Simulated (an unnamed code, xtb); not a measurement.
**C4H3+: 3 structures ranked**

3 gas-phase structures of C4H3+, found in a search over its isomers (lower ones may exist). Each was relaxed with GFN2-xTB:

A. `[CH+]=C1C=C1`, a singlet
B. `[CH+]=C=C=C`, a singlet
C. `[cH+]1c2c1C2`, a singlet

Which do you expect lowest at r2SCAN-D4/def2-SVP, and how would the others follow?

Calculated order at r2SCAN-D4/def2-SVP: B (0.0), C (12.8), A (19.3) kcal/mol.

Energies above the lowest of each column, in kcal/mol; the last columns are at PBE0-D3(BJ)/def2-SVP geometries:

```json
{"structure": "B", "GFN2-xTB": "0.0", "HF/STO-3G": "0.0", "r2SCAN-D4/def2-SVP": "0.0", "PBE0-D3(BJ)/def2-SVP": "0.0", "CCSD(T)/def2-TZVP": "0.0"}
{"structure": "C", "GFN2-xTB": "47.0", "HF/STO-3G": "36.1", "r2SCAN-D4/def2-SVP": "12.8", "PBE0-D3(BJ)/def2-SVP": "11.0", "CCSD(T)/def2-TZVP": "12.2"}
{"structure": "A", "GFN2-xTB": "15.6", "HF/STO-3G": "20.5", "r2SCAN-D4/def2-SVP": "19.3", "PBE0-D3(BJ)/def2-SVP": "15.5", "CCSD(T)/def2-TZVP": "18.5"}
```

Every level run on B puts it lowest or level with the lowest. Large T1 diagnostics make some coupled-cluster values less sure.

Programs: unnamed code, xtb 6.7.1.

Wall times with 7 atoms in the input: unnamed code (15 runs), 0.1 to 58 s each. They ran on one thread of Arm Neoverse V1. Each time covers all that its run computed. The hosts were shared, so the times are rough. The unnamed code was a development build.
